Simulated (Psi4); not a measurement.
A dimer, CH4 ··· ClF (SMILES C and FCl); the first 5 atoms form monomer A.

```
7

C      0.0000     0.0000     0.0000
H     -0.6161    -0.8703    -0.2220
H     -0.4659     0.8910    -0.4187
H      0.0939     0.1125     1.0792
H      0.9880    -0.1332    -0.4385
F      3.5290     4.8194     1.9632
Cl     2.6115     3.5263     1.5407
```

### Question
What interaction energy does SAPT0/jun-cc-pVDZ, frozen core (Psi4) give, and which attractive term is the largest?

### Answer
Total -0.77 kJ/mol: electrostatics -0.28, exchange 0.04, induction -0.06, dispersion -0.46. The most attractive term is dispersion.
